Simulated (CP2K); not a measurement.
# C4H11N (SMILES CCCCN): Pade/SZV-MOLOPT-SR-GTH (core potential)

What is the vertical ionisation energy of C4H11N at Pade/SZV-MOLOPT-SR-GTH (core potential)? 

The results are computed with CP2K 2026.2.

1 further run of the same task is left out (set aside as unsound or not needed).

## 1. Starting point

The species is C4H11N (16 atoms), meant as a singlet with charge 0. SMILES: `CCCCN`. The shape is that of a PBE0-D4/def2-TZVP optimisation. This is one conformer, not always the lowest.

Bond lengths: C1–C2 1.519 Å, C2–C3 1.524 Å, C3–C4 1.520 Å, C4–N5 1.455 Å, C1–H6 1.092 Å, C1–H7 1.095 Å, C1–H8 1.092 Å, C2–H9 1.093 Å, C2–H10 1.095 Å, C3–H11 1.097 Å, C3–H12 1.096 Å, C4–H13 1.094 Å, C4–H14 1.101 Å, N5–H15 1.012 Å, N5–H16 1.013 Å. Some angles: C1–C2–C3 113.7°, C2–C3–C4 114.7°, C3–C4–N5 111.1°, C1–C2–H9 109.3°, C1–C2–H10 109.4°, C3–C2–H9 109.0°, C3–C2–H10 108.5°, C2–C1–H6 111.5°, C2–C1–H7 111.3°, C2–C1–H8 111.1°.

## 2. The energy at Pade/SZV-MOLOPT-SR-GTH (core potential)

The input, qs.inp:

```
&GLOBAL
  PROJECT_NAME qs
  RUN_TYPE ENERGY
  PRINT_LEVEL MEDIUM
&END GLOBAL

&FORCE_EVAL
  METHOD QS
  &DFT
    BASIS_SET_FILE_NAME BASIS_MOLOPT
    POTENTIAL_FILE_NAME GTH_POTENTIALS
    CHARGE 0
    MULTIPLICITY 1
    &QS
      METHOD GPW
      EPS_DEFAULT 1.0E-10
    &END QS
    # real-space grids
    &MGRID
      CUTOFF 400
      REL_CUTOFF 50
      NGRIDS 4
    &END MGRID
    # cluster boundary conditions
    &POISSON
      PERIODIC NONE
      POISSON_SOLVER MULTIPOLE
    &END POISSON
    &SCF
      SCF_GUESS ATOMIC
      EPS_SCF 1.0E-06
      MAX_SCF 80
      ADDED_MOS 3
      &DIAGONALIZATION
        ALGORITHM STANDARD
      &END DIAGONALIZATION
      &MIXING
        METHOD DIRECT_P_MIXING
        ALPHA 0.4
      &END MIXING
    &END SCF
    &XC
      &XC_FUNCTIONAL PADE
      &END XC_FUNCTIONAL
    &END XC
    # extra output
    &PRINT
      &MOMENTS
        PERIODIC F
        REFERENCE COM
        MAX_MOMENT 1
      &END MOMENTS
      &MO ON
        ENERGIES T
        OCCUPATION_NUMBERS T
        NDIGITS 6
        &EACH
          QS_SCF 0
        &END EACH
        ADD_LAST NUMERIC
      &END MO
      &HIRSHFELD OFF
      &END HIRSHFELD
    &END PRINT
  &END DFT
  &SUBSYS
    &CELL
      ABC [angstrom] 11.8 10.1 11
      PERIODIC NONE
    &END CELL
    &COORD
      C     -1.250500     0.067600     1.444100
      C     -0.876000     0.855300     0.200000
      C     -0.381200    -0.013100    -0.950000
      C      0.882300    -0.804400    -0.651300
      N      1.974000     0.078300    -0.267700
      H     -0.379200    -0.422200     1.884700
      H     -1.991200    -0.705900     1.217800
      H     -1.676900     0.720300     2.209400
      H     -0.101800     1.584200     0.454000
      H     -1.744800     1.425500    -0.145100
      H     -0.198700     0.621000    -1.826900
      H     -1.166700    -0.718700    -1.245200
      H      0.698100    -1.488300     0.183000
      H      1.111700    -1.436300    -1.523600
      H      2.799400    -0.453500    -0.024300
      H      2.228300     0.680500    -1.042000
    &END COORD
    &TOPOLOGY
      &CENTER_COORDINATES
      &END CENTER_COORDINATES
    &END TOPOLOGY
    &KIND C
      BASIS_SET SZV-MOLOPT-SR-GTH-q4
      POTENTIAL GTH-PADE-q4
    &END KIND
    &KIND N
      BASIS_SET SZV-MOLOPT-SR-GTH-q5
      POTENTIAL GTH-PADE-q5
    &END KIND
    &KIND H
      BASIS_SET SZV-MOLOPT-SR-GTH-q1
      POTENTIAL GTH-PADE-q1
    &END KIND
  &END SUBSYS
&END FORCE_EVAL
```

Command:

```
OMP_NUM_THREADS=1 cp2k.psmp qs.inp > qs.out
```

Log, cut to the lines that bear on the results:

```text
CP2K| version string:                                       CP2K version 2026.2
[...]
 GLOBAL| Method name                                                        CP2K
[...]
 GLOBAL| Run type                                                         ENERGY
[...]
 DFT| Spin restricted Kohn-Sham (RKS) calculation                            RKS
 DFT| Multiplicity                                                             1
[...]
 DFT| Charge                                                                   0
[...]
 FUNCTIONAL| PADE:
 QS| Method:                                                                 GPW
[...]
 QS| Density cutoff [a.u.]:                                                200.0
[...]
 QS| Relative density cutoff [a.u.]:                                        25.0
[...]
                             - Atoms:                                         16
[...]
                             - Spherical basis functions:                     31
[...]
 Number of electrons:                                                         32
[...]
     1 P_Mix/Diag. 0.40E+00    0.5     1.36325635       -36.9503166238 -3.70E+01
[...]
    12 DIIS/Diag.  0.56E-06    0.7     0.00000074       -39.0048362162 -4.82E-12
  *** SCF run converged in    12 steps ***
[...]
  Overlap energy of the core charge distribution:               0.00000498763973
  Self energy of the core charge distribution:                -91.65874669167370
  Core Hamiltonian energy:                                     30.30765798527251
  Hartree energy:                                              35.78037342271457
  Exchange-correlation energy:                                -13.43412592010884
  Total energy:                                               -39.00483621615573
[...]
                     Mulliken Population Analysis
 #  Atom  Element  Kind  Atomic population                           Net charge
       1     C        1          4.346979                             -0.346979
       2     C        1          4.215141                             -0.215141
       3     C        1          4.211981                             -0.211981
       4     C        1          4.131138                             -0.131138
       5     N        2          5.569222                             -0.569222
       6     H        3          0.883503                              0.116497
       7     H        3          0.891021                              0.108979
       8     H        3          0.885367                              0.114633
       9     H        3          0.876404                              0.123596
      10     H        3          0.890320                              0.109680
      11     H        3          0.891329                              0.108671
      12     H        3          0.888408                              0.111592
[...]
  Dipole moment [Debye]
    X=  0.4898266E+00 Y= -0.7753842E+00 Z= -0.1221683E+01  Total=      1.5276323
 ENERGY| Total FORCE_EVAL ( QS ) energy [hartree]            -39.004836216155731
[...]
```

Run time: 10 s. Hardware: 1 thread of Arm Neoverse V1, shared host; peak memory 0.87 GiB.

## 3. The doublet cation at the same level

The input, molecule.inp:

```
&GLOBAL
 PROJECT_NAME molecule
 RUN_TYPE ENERGY
 PRINT_LEVEL MEDIUM
&END GLOBAL
&FORCE_EVAL
 METHOD QUICKSTEP
 &DFT
  BASIS_SET_FILE_NAME BASIS_MOLOPT
  POTENTIAL_FILE_NAME GTH_POTENTIALS
  CHARGE 1
  MULTIPLICITY 2
  UKS T
  &QS
   METHOD GPW
   EPS_DEFAULT 1.0E-10
  &END QS
  &MGRID
   CUTOFF 400
   REL_CUTOFF 50
   NGRIDS 4
  &END MGRID
  &POISSON
   PERIODIC NONE
   POISSON_SOLVER MULTIPOLE
  &END POISSON
  &SCF
   SCF_GUESS ATOMIC
   EPS_SCF 1.0E-06
   MAX_SCF 40
   &OT ON
    MINIMIZER DIIS
    PRECONDITIONER FULL_ALL
   &END OT
   &OUTER_SCF
    EPS_SCF 1.0E-06
    MAX_SCF 5
   &END OUTER_SCF
  &END SCF
  &XC
   &XC_FUNCTIONAL PADE
   &END XC_FUNCTIONAL
  &END XC
  &PRINT
   &MOMENTS
    PERIODIC F
    REFERENCE COM
    MAX_MOMENT 1
   &END MOMENTS
   &MO_CUBES
    NLUMO 5
    NHOMO -1
    WRITE_CUBE F
   &END MO_CUBES
   &HIRSHFELD OFF
   &END HIRSHFELD
  &END PRINT
 &END DFT
 &SUBSYS
  &CELL
   ABC [angstrom] 11.8 10.1 11
   PERIODIC NONE
  &END CELL
  &COORD
   UNIT bohr
   C     -2.3631025     0.1277455     2.7289535
   C     -1.6554001     1.6162828     0.3779452
   C     -0.7203636    -0.0247554    -1.7952398
   C      1.6673054    -1.5200957    -1.2307786
   N      3.7303194     0.1479656    -0.5058797
   H     -0.7165841    -0.7978424     3.5615668
   H     -3.7628227    -1.3339577     2.3013085
   H     -3.1688817     1.3611697     4.1751609
   H     -0.1923741     2.9937041     0.8579357
   H     -3.2971941     2.6938046    -0.2741993
   H     -0.3754886     1.1735199    -3.4523407
   H     -2.2047435    -1.3581462    -2.3530870
   H      1.3192178    -2.8124794     0.3458199
   H      2.1008085    -2.7142136    -2.8791867
   H      5.2900993    -0.8569908    -0.0459203
   H      4.2108767     1.2859586    -1.9690946
  &END COORD
  &TOPOLOGY
   &CENTER_COORDINATES
   &END CENTER_COORDINATES
  &END TOPOLOGY
  &KIND C
   BASIS_SET SZV-MOLOPT-SR-GTH-q4
   POTENTIAL GTH-PADE-q4
  &END KIND
  &KIND N
   BASIS_SET SZV-MOLOPT-SR-GTH-q5
   POTENTIAL GTH-PADE-q5
  &END KIND
  &KIND H
   BASIS_SET SZV-MOLOPT-SR-GTH-q1
   POTENTIAL GTH-PADE-q1
  &END KIND
 &END SUBSYS
&END FORCE_EVAL
```

Command:

```
OMP_NUM_THREADS=1 cp2k.psmp -i molecule.inp > molecule.out 2>&1
```

Log, cut to the lines that bear on the results:

```text
CP2K| version string:                                       CP2K version 2026.2
[...]
 GLOBAL| Method name                                                        CP2K
[...]
 GLOBAL| Run type                                                         ENERGY
[...]
 DFT| Spin unrestricted (spin-polarized) Kohn-Sham calculation               UKS
 DFT| Multiplicity                                                             2
[...]
 DFT| Charge                                                                   1
[...]
 FUNCTIONAL| PADE:
 QS| Method:                                                                 GPW
[...]
 QS| Density cutoff [a.u.]:                                                200.0
[...]
 QS| Relative density cutoff [a.u.]:                                        25.0
[...]
                             - Atoms:                                         16
[...]
                             - Spherical basis functions:                     31
[...]
 Number of electrons:                                                         16
[...]
     1 OT DIIS     0.15E+00    1.0     0.12513782       -35.8283866276 -3.58E+01
[...]
     9 OT DIIS     0.15E+00    1.5     0.00000082       -38.7121512354 -7.88E-10
  *** SCF run converged in     9 steps ***
[...]
  Overlap energy of the core charge distribution:               0.00000498764013
  Self energy of the core charge distribution:                -91.65874669167370
  Core Hamiltonian energy:                                     29.30497682160162
  Hartree energy:                                              36.57043908183081
  Exchange-correlation energy:                                -12.92882543478263
  Total energy:                                               -38.71215123538377
[...]
  Dipole moment [Debye]
    X=  0.3896221E+01 Y= -0.1114772E+01 Z= -0.1888580E+01  Total=      4.4710161
[...]
 HOMO - LUMO gap [eV] :    0.223866
 ENERGY| Total FORCE_EVAL ( QS ) energy [hartree]            -38.712151235383772
[...]
```

Run time: 76 s. Hardware: 1 thread of Arm Neoverse V1, shared host; peak memory 0.96 GiB.

## 4. What came out

At Pade/SZV-MOLOPT-SR-GTH (core potential):

| quantity | value |
| --- | --- |
| singlet C4H11N: total energy | -39.00484 Eh |
| singlet C4H11N: dipole moment | 1.53 D |
| singlet C4H11N: HOMO energy | -2.91 eV |
| singlet C4H11N: LUMO energy | 8.72 eV |
| singlet C4H11N: HOMO–LUMO gap | 11.63 eV |
| doublet cation: total energy | -38.71215 Eh |
| doublet cation: HOMO energy (highest over α and β) | -12.23 eV |
| doublet cation: LUMO energy (lowest over α and β) | -12.00 eV |
| doublet cation: ⟨S²⟩ | 0.751 |
| vertical ionisation energy (to the doublet cation) | 7.964 eV |

Removing an electron at fixed nuclei costs 7.96 eV (768 kJ/mol). −ε(HOMO) before ionisation, 2.91 eV, is 5.06 eV below this ionisation energy. In a minimal basis such a difference can be off by several eV, whatever the method.
